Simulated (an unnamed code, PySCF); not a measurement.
Dimer: HCl (SMILES Cl) (first 2 atoms) with H2S (SMILES S); geometry from B3LYP-D3(BJ)/def2-TZVP, rigid monomers moved along the line of their centres of mass till H2···S3 is 2.15 Å.
(charge 0, multiplicity 1):
```tsv
atom	x (Å)	y (Å)	z (Å)
Cl	0.5536	0.1862	-0.6266
H	0.4726	0.3489	0.6605
S	0.2987	0.4172	2.8013
H	-0.8325	-0.3071	2.7785
H	1.0687	-0.6743	2.9447
```

Counterpoise-corrected where a basis set is named; no monomer relaxation.

Correlated levels freeze the cores. CBS: X⁻³ extrapolation of the correlation energy, Hartree–Fock from the larger set.

Programs: unnamed code; PySCF for the dispersion terms. Each number belongs to the level named beside it.

PBE/def2-TZVPPD gives -163.9 meV for the interaction energy.

Predict the shift from PBE, with its sign, for: PBE-D3(BJ)/def2-TZVPPD, r2SCAN/def2-TZVPPD, B3LYP/def2-TZVPPD, wB97M-V/def2-TZVPPD, MP2/CBS(aug-cc-pV(T+d)Z, aug-cc-pV(Q+d)Z), MP2/CBS(aug-cc-pV(T+d)Z, aug-cc-pV(Q+d)Z) + ΔCCSD(T)/aug-cc-pV(T+d)Z.

PBE-D3(BJ)/def2-TZVPPD -41.1; r2SCAN/def2-TZVPPD 6.1; B3LYP/def2-TZVPPD 82.4; wB97M-V/def2-TZVPPD 63.2; MP2/CBS(aug-cc-pV(T+d)Z, aug-cc-pV(Q+d)Z) 20.1; MP2/CBS(aug-cc-pV(T+d)Z, aug-cc-pV(Q+d)Z) + ΔCCSD(T)/aug-cc-pV(T+d)Z 58.2 meV. 5 of 6 lie above PBE; the widest gap is to B3LYP/def2-TZVPPD.
